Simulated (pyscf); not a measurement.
**Routes from H₂C=C=CH–F + hydrogen (H₂)**

Candidate steps break at most two bonds and form at most two. Each was searched with GFN2-xTB (tblite) first. Structures and frequencies: ωB97X-D3(BJ)/def2-SVP in PySCF. Energies: ωB97M-D3(BJ)/def2-TZVP, eV, from the separated reactants, singlet surface; ΔG‡ with ideal gas, 1 atm, RRHO with modes under 100 cm⁻¹ raised to 100, one conformer, R ln 2 for chiral ones without a mode under 150 cm⁻¹.

```tsv
products	type	ΔE‡	ΔE	ΔG‡ 298 K	ΔG‡ 900 K	ν‡ (cm⁻¹)
H₂C=CH–CH₂–F	addition across a multiple bond or ene-type step	2.49	-2.20	2.87	3.68	1682i
H₂C=C=CH₂ + HF	four-centre exchange	3.28	-1.15	3.61	4.32	2012i
```

Row 2: On the product side the descent ends in a complex, 0.22 eV under the separated species and 4.70 eV under the saddle at ωB97X-D3(BJ)/def2-TZVP. 

Plain bond fissions and candidates not yet searched are not listed, and one of them may be faster. Each barrier is that of the saddle found; lower ones may exist.
